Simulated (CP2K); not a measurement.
# Pade/SZV-MOLOPT-SR-GTH (core potential) run of C2H4F2 (1,1-difluoroethane)

Aim: the energy change on altering one bond length of C2H4F2 (1,1-difluoroethane) at Pade/SZV-MOLOPT-SR-GTH (core potential), from 2 runs. 

The calculation is run with CP2K 2026.2.

1 further run of the same task is left out (set aside as unsound or not needed).

## 1. The molecule

The species is C2H4F2 (8 atoms), meant as a singlet with charge 0. SMILES: `CC(F)F`. Geometry: relaxed at PBE0-D4/def2-TZVP.

Bond lengths: C1–C2 1.497 Å, C2–F3 1.361 Å, C2–F4 1.361 Å, C1–H5 1.091 Å, C1–H6 1.091 Å, C1–H7 1.090 Å, C2–H8 1.095 Å. Some angles: C1–C2–F3 110.3°, C1–C2–F4 110.3°, F3–C2–F4 107.0°, C1–C2–H8 114.0°, F3–C2–H8 107.5°, F4–C2–H8 107.5°, C2–C1–H5 109.4°, C2–C1–H6 109.9°, C2–C1–H7 109.9°, H5–C1–H6 109.3°.

## 2. The energy at Pade/SZV-MOLOPT-SR-GTH (core potential)

File mol.inp:

```
&GLOBAL
  PROJECT_NAME mol
  RUN_TYPE ENERGY
  PRINT_LEVEL MEDIUM
&END GLOBAL

&FORCE_EVAL
  METHOD QS
  &DFT
    BASIS_SET_FILE_NAME BASIS_MOLOPT
    POTENTIAL_FILE_NAME GTH_POTENTIALS
    CHARGE 0
    MULTIPLICITY 1
    &QS
      METHOD GPW
      EPS_DEFAULT 1.0E-10
    &END QS
    # real-space grids
    &MGRID
      CUTOFF 400
      REL_CUTOFF 50
      NGRIDS 4
    &END MGRID
    &POISSON
      PERIODIC NONE
      POISSON_SOLVER MULTIPOLE
    &END POISSON
    # SCF settings
    &SCF
      SCF_GUESS ATOMIC
      EPS_SCF 1.0E-06
      MAX_SCF 50
      &OT ON
        MINIMIZER CG
        PRECONDITIONER FULL_ALL
      &END OT
      &OUTER_SCF
        EPS_SCF 1.0E-06
        MAX_SCF 5
      &END OUTER_SCF
    &END SCF
    &XC
      &XC_FUNCTIONAL PADE
      &END XC_FUNCTIONAL
    &END XC
    &PRINT
      &MOMENTS
        PERIODIC F
        REFERENCE COM
        MAX_MOMENT 1
      &END MOMENTS
      &MO_CUBES
        NLUMO 5
        NHOMO -1
        WRITE_CUBE F
      &END MO_CUBES
      &HIRSHFELD OFF
      &END HIRSHFELD
    &END PRINT
  &END DFT
  &SUBSYS
    &CELL
      ABC [angstrom] 9 9.4 9.3
      PERIODIC NONE
    &END CELL
    &COORD
      C      4.515650     5.504000     4.788350
      C      4.460350     4.008200     4.756850
      F      5.437850     3.483000     5.544150
      F      4.680550     3.554300     3.493150
      H      5.493750     5.838300     4.439650
      H      4.355150     5.859200     5.806850
      H      3.741350     5.917000     4.141050
      H      3.506250     3.590000     5.094550
    &END COORD
    &KIND C
      BASIS_SET SZV-MOLOPT-SR-GTH-q4
      POTENTIAL GTH-PADE-q4
    &END KIND
    &KIND F
      BASIS_SET SZV-MOLOPT-SR-GTH-q7
      POTENTIAL GTH-PADE-q7
    &END KIND
    &KIND H
      BASIS_SET SZV-MOLOPT-SR-GTH-q1
      POTENTIAL GTH-PADE-q1
    &END KIND
  &END SUBSYS
&END FORCE_EVAL
```

Run with:

```sh
OMP_NUM_THREADS=1 cp2k.psmp mol.inp > mol.out
```

Log:

```text
CP2K| version string:                                       CP2K version 2026.2
[...]
 GLOBAL| Method name                                                        CP2K
[...]
 GLOBAL| Run type                                                         ENERGY
[...]
 DFT| Spin restricted Kohn-Sham (RKS) calculation                            RKS
 DFT| Multiplicity                                                             1
[...]
 DFT| Charge                                                                   0
[...]
 FUNCTIONAL| PADE:
 QS| Method:                                                                 GPW
[...]
 QS| Density cutoff [a.u.]:                                                200.0
[...]
 QS| Relative density cutoff [a.u.]:                                        25.0
[...]
                             - Atoms:                                          8
[...]
                             - Spherical basis functions:                     20
[...]
 Number of electrons:                                                         26
[...]
     1 OT CG       0.15E+00    0.3     0.39832345       -59.4939200457 -5.95E+01
[...]
    28 OT CG       0.58E-01    0.3     0.00000068       -61.9994742439 -1.21E-11
  *** SCF run converged in    28 steps ***
[...]
  Overlap energy of the core charge distribution:               0.00000230403184
  Self energy of the core charge distribution:               -158.02868528834065
  Core Hamiltonian energy:                                     46.81525988779478
  Hartree energy:                                              63.25666886213015
  Exchange-correlation energy:                                -14.04272000951654
  Total energy:                                               -61.99947424390042
[...]
                     Mulliken Population Analysis
 #  Atom  Element  Kind  Atomic population                           Net charge
       1     C        1          4.353555                             -0.353555
       2     C        1          3.657567                              0.342433
       3     F        2          7.304552                             -0.304552
       4     F        2          7.304579                             -0.304579
       5     H        3          0.847188                              0.152812
       6     H        3          0.850217                              0.149783
       7     H        3          0.850170                              0.149830
       8     H        3          0.832170                              0.167830
 # Total charge                             26.000000                  0.000000
[...]
  Dipole moment [Debye]
    X= -0.1754632E+01 Y=  0.1980916E+01 Z=  0.7169319E+00  Total=      2.7416696
[...]
 HOMO - LUMO gap [eV] :   10.897237
 ENERGY| Total FORCE_EVAL ( QS ) energy [hartree]            -61.999474243900416
[...]
```

Wall time 16 s (1 thread of Arm Neoverse V1, shared host); peak memory 0.67 GiB.

## 3. The distorted shape, same level

File calc.inp:

```
&GLOBAL
   PROJECT calc
   RUN_TYPE ENERGY
   PRINT_LEVEL MEDIUM
&END GLOBAL

&FORCE_EVAL
   METHOD Quickstep
   &DFT
      BASIS_SET_FILE_NAME BASIS_MOLOPT
      POTENTIAL_FILE_NAME GTH_POTENTIALS
      CHARGE 0
      MULTIPLICITY 1
      &QS
         METHOD GPW
         EPS_DEFAULT 1.0E-10
      &END QS
      &MGRID
         CUTOFF 400
         REL_CUTOFF 50
         NGRIDS 4
      &END MGRID
      &POISSON
         PERIODIC NONE
         POISSON_SOLVER MULTIPOLE
      &END POISSON
      &SCF
         SCF_GUESS ATOMIC
         EPS_SCF 1.0E-06
         MAX_SCF 80
         ADDED_MOS 10
         &DIAGONALIZATION
            ALGORITHM STANDARD
         &END DIAGONALIZATION
         &MIXING
            METHOD PULAY_MIXING
            ALPHA 0.3
            NBUFFER 8
         &END MIXING
      &END SCF
      &XC
         &XC_FUNCTIONAL PADE
         &END XC_FUNCTIONAL
      &END XC
      &PRINT
         &MOMENTS
            PERIODIC F
            REFERENCE COM
            MAX_MOMENT 1
         &END MOMENTS
         &MO ON
            ENERGIES T
            OCCUPATION_NUMBERS T
            NDIGITS 6
            &EACH
               QS_SCF 0
            &END EACH
            ADD_LAST NUMERIC
         &END MO
         &HIRSHFELD OFF
         &END HIRSHFELD
      &END PRINT
   &END DFT
   &SUBSYS
      &CELL
         ABC [angstrom] 9.5 9.5 9.3
         PERIODIC NONE
      &END CELL
      &COORD
         C      0.480309     0.986682    -0.145536
         C      0.425009    -0.509118    -0.177036
         F      1.402509    -1.034318     0.610264
         F      0.645209    -0.963018    -1.440736
         H      1.458409     1.320982    -0.494236
         H      0.319809     1.341882     0.872964
         H     -0.293991     1.399682    -0.792836
         H     -1.006100    -1.136400     0.329500
      &END COORD
      &TOPOLOGY
         &CENTER_COORDINATES
         &END CENTER_COORDINATES
      &END TOPOLOGY
      &KIND C
         BASIS_SET SZV-MOLOPT-SR-GTH-q4
         POTENTIAL GTH-PADE-q4
      &END KIND
      &KIND F
         BASIS_SET SZV-MOLOPT-SR-GTH-q7
         POTENTIAL GTH-PADE-q7
      &END KIND
      &KIND H
         BASIS_SET SZV-MOLOPT-SR-GTH-q1
         POTENTIAL GTH-PADE-q1
      &END KIND
   &END SUBSYS
&END FORCE_EVAL
```

Run with:

```sh
OMP_NUM_THREADS=1 cp2k.psmp calc.inp > calc.out
```

Log, cut to the lines that bear on the results:

```text
CP2K| version string:                                       CP2K version 2026.2
[...]
 GLOBAL| Method name                                                        CP2K
[...]
 GLOBAL| Run type                                                         ENERGY
[...]
 DFT| Spin restricted Kohn-Sham (RKS) calculation                            RKS
 DFT| Multiplicity                                                             1
[...]
 DFT| Charge                                                                   0
[...]
 FUNCTIONAL| PADE:
 QS| Method:                                                                 GPW
[...]
 QS| Density cutoff [a.u.]:                                                200.0
[...]
 QS| Relative density cutoff [a.u.]:                                        25.0
[...]
                             - Atoms:                                          8
[...]
                             - Spherical basis functions:                     20
[...]
 Number of electrons:                                                         26
[...]
     1 NoMix/Diag. 0.30E+00    0.3     1.40139798       -61.2048380007 -6.12E+01
[...]
    14 Pulay/Diag. 0.30E+00    0.4     0.00000035       -61.9096344093  7.39E-07
  *** SCF run converged in    14 steps ***
[...]
  Overlap energy of the core charge distribution:               0.00000179131949
  Self energy of the core charge distribution:               -158.02868528834065
  Core Hamiltonian energy:                                     46.62064645008443
  Hartree energy:                                              63.44086133199934
  Exchange-correlation energy:                                -13.94245869437623
  Total energy:                                               -61.90963440931363
[...]
                     Mulliken Population Analysis
 #  Atom  Element  Kind  Atomic population                           Net charge
       1     C        1          4.362150                             -0.362150
       2     C        1          3.616471                              0.383529
       3     F        2          7.298228                             -0.298228
       4     F        2          7.298268                             -0.298268
[...]
  Dipole moment [Debye]
    X= -0.1732753E+01 Y=  0.1907113E+01 Z=  0.7067626E+00  Total=      2.6718954
 ENERGY| Total FORCE_EVAL ( QS ) energy [hartree]            -61.909634409313625
[...]
```

It took 7.2 s on 1 thread of Arm Neoverse V1, shared host; peak memory 1.2 GiB.

## 4. Summary of results

At Pade/SZV-MOLOPT-SR-GTH (core potential):

| quantity | value |
| --- | --- |
| first shape: total energy | -61.99947 Eh |
| first shape: dipole moment | 2.74 D |
| first shape: HOMO energy | -7.40 eV |
| first shape: LUMO energy | 3.50 eV |
| first shape: HOMO–LUMO gap | 10.90 eV |
| distorted shape: total energy | -61.90963 Eh |
| distorted shape: dipole moment | 2.67 D |
| distorted shape: HOMO energy | -6.34 eV |
| distorted shape: LUMO energy | 0.97 eV |
| distorted shape: HOMO–LUMO gap | 7.31 eV |
| energy change with the C2–H8 bond stretched from 1.095 to 1.643 Å | 2.445 eV |

In words: With the C2–H8 bond stretched from 1.095 to 1.643 Å the energy rises by 2.44 eV (236 kJ/mol). The first shape isn't relaxed at this level, so the change isn't measured from a minimum. The minimal basis adds a large error of its own.
